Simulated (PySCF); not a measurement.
Neutral C2F4 (tetrafluoroethylene), singlet, held at the GFN2-xTB geometry of its anion. This geometry is not planar, so the molecule has a dipole moment here, while planar C2F4 has none by symmetry.

Here is a job for PySCF.
```python
from pyscf import gto, scf, mp

mol = gto.M(
    atom='''
F    -1.402087   -0.301991    1.136996
C    -0.674389   -0.338601   -0.040561
F    -1.473304    0.401076   -0.995341
C     0.698837   -0.279846    0.066407
F     1.425261   -0.284234   -1.112497
F     1.433831    0.597447    0.953611
''',
    basis='cc-pvdz',
    charge=0,
    spin=0,
    verbose=5,
)

mf = scf.RHF(mol)
mf.kernel()

pt = mp.MP2(mf)
pt.kernel()
print('E(MP2) = %.10f' % pt.e_tot)
```

Question: What is the computed MP2 correlation energy (MP2/cc-pVDZ (PySCF))?

Answer: -1.0395 Eh

Question: Give the SCF-reference dipole moment at the level MP2/cc-pVDZ.

Answer: 1.16 D

Question: Give the SCF-reference HOMO energy at the level MP2/cc-pVDZ.

Answer: -11.43 eV

Question: Predict the number of basis functions from MP2/cc-pVDZ.

Answer: 84

Question: What is the computed SCF-reference HOMO-LUMO gap (MP2/cc-pVDZ)?

Answer: 11.05 eV

Question: Give the SCF-reference Mulliken (on the basis functions themselves) charges in atom order at the level MP2/cc-pVDZ.

Answer: F1 -0.26, C2 0.53, F3 -0.26, C4 0.53, F5 -0.26, F6 -0.26
